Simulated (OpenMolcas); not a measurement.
# A workflow on HCN (hydrogen cyanide), part 2 of 2

OpenMolcas 26.06. Earlier steps stand in the parts before.

## (5) A single-point energy at SC-NEVPT2(6,6)/STO-3G (run 4)

step4.input

```
* CHN NEVPT2
&gateway
baslib=$CurrDir
coord
3
angstrom
C        0.355592       1.493868       0.360242
N        0.613192       2.579268       0.621042
H       -0.246400      -1.036600      -0.249500
basis=STO-3G
group=NoSym
&seward
&rasscf
fileorb=$CurrDir/step2.RasOrb
spin=1
nactel=6 0 0
inactive=4
ras2=6
orblisting=Nothing
orbappear=Compact
&caspt2
sc-nevpt2
frozen=2
```

The basis set STO-3G is read from a file made from the Basis Set Exchange's data (not shown).

On the command line:

```sh
$ export MOLCAS_MEM=1860
$ pymolcas step4.input > step4.log
```

The program printed, shortened:

```text
--- Start Module: gateway ---
[...]
--- Stop Module: gateway /rc=_RC_ALL_IS_WELL_ ---
[...]
      Basis functions           11
[...]
--- Start Module: rasscf ---
[...]
      Number of active orbitals                  6
[...]
      Spin quantum number                      0.0
[...]
      Active orbitals                            6
[...]
      Number of CSFs                           175
[...]
      Number of root(s) required                 1
[...]
      Convergence after  4 iterations
[...]
      printout of CI-coefficients larger than  0.05 for root  1
      energy=     -91.575717
      conf/sym  111111     Coeff  Weight
             1  222000  -0.75768 0.57408
            11  220200   0.56625 0.32064
            18  2udud0  -0.11132 0.01239
            26  u2du0d   0.11132 0.01239
            31  202020   0.11833 0.01400
            39  ud20ud  -0.10132 0.01026
[...]
      Natural orbitals and occupation numbers for root  1
      sym 1:   1.907057   1.907057   1.272884   0.727085   0.092958   0.092958
      ************************************************************************************************************************
      *                                                    Final results                                                     *
[...]
::    RASSCF root number  1 Total energy:    -91.57571679
[...]
      Total electronic charge=   14.000000
      Total            charge=   -0.000000
[...]
      Dipole Moment (debye):
      Origin of the operator (angstrom)=    0.4667    1.9621    0.4727
                   X= -4.5152E-01               Y= -1.9020E+00               Z= -4.5715E-01           Total=  2.0076E+00
      Quadrupole Moment (debye*angstrom):
[...]
--- Stop Module: rasscf /rc=_RC_ALL_IS_WELL_ ---
--- Start Module: caspt2 ---
[...]
 ###    WARNING: User changed nr of frozen orbitals.                         ###
 ###############################################################################
[...]
      E2 (Variational):          -0.0399540077
[...]
      E2 (Variational):          -0.0392196232
      Total energy:             -91.6149364107
[...]
      Reference weight:           0.98402
[...]
::    SC-NEVPT2 Root  1     Total energy:    -91.61493641
[...]
--- Stop Module: caspt2 /rc=_RC_ALL_IS_WELL_ ---
[...]
```

It took 2 s on 1 thread of Arm Neoverse V1, shared host; peak memory 0.37 GiB.

## (6) Results

This closing draws on all 2 parts.

| quantity | value |
| --- | --- |
| run 1, UHF/STO-3G: total energy | -91.48357 Eh |
| run 1, UHF/STO-3G: dipole moment | 1.97 D |
| run 1, UHF/STO-3G: HOMO energy | -12.70 eV |
| run 1, UHF/STO-3G: LUMO energy | 3.61 eV |
| run 1, UHF/STO-3G: HOMO–LUMO gap | 16.31 eV |
| run 1, UHF/STO-3G: ⟨S²⟩ | 1.386 |
| run 2, CASSCF(6,6)/STO-3G: total energy | -91.57572 Eh |
| run 2, CASSCF(6,6)/STO-3G: dipole moment (CASSCF density) | 2.01 D |
| run 4, SC-NEVPT2(6,6)/STO-3G: total energy | -91.61494 Eh |
| run 4, SC-NEVPT2(6,6)/STO-3G: dipole moment (CASSCF density) | 2.01 D |
| run 3, CASPT2(6,6)/STO-3G | no result (crashed) |

In words: ⟨S²⟩ (run 1, UHF/STO-3G) is 1.39 where a pure singlet has 0.00: the reference is spin-contaminated. Mulliken charges (run 2, CASSCF(6,6)/STO-3G) run from -0.16 on N2 to +0.15 on C1. 1 of the 4 runs did not end normally.
